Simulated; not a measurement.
## Isomers

Structures of C$_{3}$H$_{4}$N (charge -1), singlet, relaxed at PBE0-D4/def2-TZVPD (vibrations not checked; lower isomers may exist, and structures with a doubtful reference or unclear bonds are left out). Basis: def2-TZVPPD; cores frozen in the correlated methods. B3LYP uses VWN-RPA correlation.

(1) Rank them by CCSD(T) energy, lowest first, and give each one's height above the lowest. Links in brackets join atoms within 1.22 times the sum of their covalent radii (1.1 for two metals). (An estimate is asked for; the value comes from the calculation.)
A.
C₃H₄N ([CH2][CH][C][NH]), total charge -1
```
8
angstrom
C -0.5153 1.1207 -0.0657
C 0.5553 0.2857 0.0170
C 0.6374 -0.9645 0.6984
N 0.0997 -2.0811 0.3611
H -1.4757 0.8370 0.3552
H -0.4210 2.1377 -0.4361
H 1.5112 0.6474 -0.3722
H -0.3916 -1.9828 -0.5577
```
B.
C₃H₄N ([C][C][CH2][NH2]), total charge -1
```
8
angstrom
C -1.0477 0.1852 0.7287
N 1.0929 0.1850 -0.5346
C -1.7489 0.8273 1.5254
C -0.1742 -0.5157 -0.2047
H 0.8188 1.1089 -0.8591
H 1.5373 0.3828 0.3584
H -0.6785 -0.7084 -1.1629
H 0.1116 -1.5070 0.1762
```
C.
C₃H₄N ([CH][CH][NH][CH]), total charge -1
```
8
angstrom
C 0.1584 1.7778 -0.6731
C -0.2817 0.6682 -0.0678
N 0.5443 -0.4990 -0.1010
C 0.3104 -1.6677 0.4174
H -0.5941 2.5783 -0.5536
H -1.2047 0.4579 0.4832
H 1.1970 -2.2925 0.1686
H 1.3899 -0.2514 -0.6245
```
D.
C₃H₄N ([CH]1[CH2][CH][N]1), total charge -1
```
8
angstrom
C -1.2076 -0.2064 0.9431
N -0.4292 0.8964 1.1223
C 0.4619 0.5218 0.1632
C -0.3032 -0.7548 -0.1500
H -2.3013 -0.1782 0.9853
H 1.5418 0.6738 0.2600
H -0.7525 -0.8252 -1.1517
H 0.2232 -1.6946 0.0734
```

(2) Do PBE-D4, r2SCAN-D4, PBE0-D4, B3LYP-D4, wB97M-V, HF, MP2 give the same order? (Judge from chemistry; the calculation decides.)

The T1 diagnostic stays at or below 0.020. The restricted Hartree–Fock reference is unstable towards an unrestricted one at one or more of these structures.

For scale, one of the runs: CCSD(T)/def2-TZVPPD, 216 basis functions, launched by `dft run in.yaml --threads 2 --pin off --events-out ev --progress --plain --max-ram 4352MiB`. The run took 110 s on 2 CPU threads of an Arm Neoverse V1 (shared host), with 3.4 GiB of host memory at its peak.

## Answers

(1) By the calculation: B (0.0 kJ/mol), A (5.1 kJ/mol), D (66.5 kJ/mol), C (137.2 kJ/mol). Heights count from the lowest.

(2) Computed: Lowest first: PBE-D4 A < B < D < C; r2SCAN-D4 A < B < D < C; PBE0-D4 A < B < D < C; B3LYP-D4 A < B < D < C. The others agree with CCSD(T).
